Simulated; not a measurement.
**Molecular dynamics of BH3O**

Input file:

```yaml
crystal:
  periodic: [false, false, false]
  atoms:
    - { symbol: B, position_ang: [-0.044183, -0.066798, -0.074557] }
    - { symbol: H, position_ang: [0.132202, -0.133413, 1.129714] }
    - { symbol: O, position_ang: [0.946489, -0.378851, -0.949347] }
    - { symbol: H, position_ang: [1.776326, -0.650378, -0.51187] }
    - { symbol: H, position_ang: [-1.099334, 0.27754, -0.56384] }
basis:
  gaussian: { orbitals: def2-SVP }
hamiltonian:
  xc: blyp
  dispersion: d4
md:
  timestep: 2.5
  n_steps: 40
  ensemble: nvt_langevin
  temperature: 300.0
  initial_velocities: maxwell_boltzmann
  seed: 492111
  friction: 0.02
```

Run as:

```bash
$ dft run input.yaml --threads 1 --pin off --max-ram 2048MiB --backend cpu --events-out ev --progress --plain --runs-dir out
```

It starts from a relaxed structure.

Output, in part (step lines, the closing report, with atoms numbered from 0):

```
md step     0: t =     0.00 fs  T =   240.0 K  F+E_penalty+E_count = -2770.05374623 eV  E_kin = 0.155112 eV  (21 SCF iters)
[... lines left out ...]
Total energy: -2764.18213052 eV, -101.5818196667 hartree
Atom 0 at    -0.494989    -0.128235    -0.286821 Å, force    -1.913421    -0.983186     2.748613 eV/Å
Atom 1 at     0.098591    -0.199479     0.816234 Å, force     0.093346    -0.000789    -0.082097 eV/Å
Atom 2 at    -0.042972     0.244138    -1.367292 Å, force     0.437582     0.487766    -1.801897 eV/Å
Atom 3 at    21.782321    -0.304500    21.902332 Å, force     0.000001     0.000001    -0.000003 eV/Å
Atom 4 at    -1.781431    -0.543868     0.160779 Å, force     1.382492     0.496209    -0.864617 eV/Å
Dipole moment:    -0.069368    -0.115408     0.400937 e Å
```

The steps, from the saved trajectory:

```csv
time (fs),T (K),potential energy less start (eV)
0,240,0.000
2.5,137,0.080
5,131,0.119
7.5,130,0.076
10,99,0.219
12.5,142,0.202
15,211,0.128
17.5,344,0.363
20,596,0.809
22.5,515,0.877
25,550,0.245
27.5,456,0.212
30,406,0.459
32.5,608,0.286
35,719,0.992
37.5,2339,1.818
40,378,3.028
42.5,632,2.869
45,2246,1.776
47.5,829,0.712
50,677,0.071
52.5,527,0.508
55,853,0.193
57.5,1075,1.087
60,3091,2.322
62.5,854,3.441
65,534,3.607
67.5,1396,3.066
70,3961,1.482
72.5,28919,8.068
75,153717,5.872
77.5,138163,6.072
80,123168,6.211
82.5,111451,6.482
85,100458,6.618
87.5,91927,6.473
90,84551,6.152
92.5,77294,5.853
95,69943,5.774
97.5,63556,5.845
100,57962,5.872
```

The run went to its last step. The temperature shot up to 150000 K, far beyond the bath's, so the integration failed: the time step of 2.5 fs is too long for the fastest motions that this run met, and the later frames carry no physical meaning.

Parted: O3–H4 0.98 → 31.91 Å. It ends as BH2O + H. Pairs count as bonded within 1.25 times the sum of covalent radii (0.12 Å more for H–H).

Last frame:

```xyz
5
Properties=species:S:1:pos:R:3
B -0.495 -0.128 -0.287
H 0.099 -0.200 0.816
O -0.043 0.244 -1.367
H 21.782 -0.304 21.902
H -1.781 -0.544 0.161
```

Run time: 28 s on 1 thread of AMD EPYC 7R43 64-Core Processor (Zen 3), on a shared host, peak memory 0.1 GiB.
